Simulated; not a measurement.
A set of cells, compared by their lattice constants.

Cell A: LaRuSi (P4/nmm), 6 atoms in the cell; this is a cell from a database of computed structures that this text hasn't matched to a measured one; spin state with PBE: run without spin, k-point mesh 8×8×6 on the run's own vectors.
```xyz
6
Lattice="4.2542 0.0000 0.0000 0.0000 4.2542 0.0000 0.0000 0.0000 7.1750" Properties=species:S:1:pos:R:3 pbc="T T T"
La     0.0000     2.1271     2.2658
La     2.1271     0.0000     4.9092
Si     0.0000     2.1271     5.9843
Si     2.1271     0.0000     1.1907
Ru     0.0000     0.0000     0.0000
Ru     2.1271     2.1271     0.0000
```

Cell B: LaRuSiH (P4/nmm), 8 atoms in the cell; this is a cell made by adding hydrogen to the LaRuSi of cell A, which this text hasn't matched to a measured one; spin state with PBE: run without spin, k-point mesh 8×8×6 on the run's own vectors.
```
LaRuHSi
1.0
    4.22105     0.00000     0.00000
    0.00000     4.22105     0.00000
    0.00000     0.00000     7.66728
La Si Ru H
2 2 2 2
Direct
  0.00000   0.50000   0.32949
  0.50000   0.00000   0.67051
  0.00000   0.50000   0.85531
  0.50000   0.00000   0.14469
  0.00000   0.00000   0.00000
  0.50000   0.50000   0.00000
  0.00000   0.00000   0.50000
  0.50000   0.50000   0.50000
```

Plane-wave PAW calculations with the program, its default PAW set. Each column's cells are at rest at that level. Cells are local rest points, mostly with their start's symmetry. The meshes named are those of the closing points. Distinct lengths of the conventional cell; for sheets those of the run's cell.

Values (Å):

```csv
cell,PBE,r2SCAN (own geometry)
A,"4.254, 7.175","4.246, 7.192"
B,"4.221, 7.667","4.211, 7.698"
```

With PBE the first length of A exceeds that of B by 0.033 Å. With r2SCAN (own geometry) the first length of A exceeds that of B by 0.035 Å.
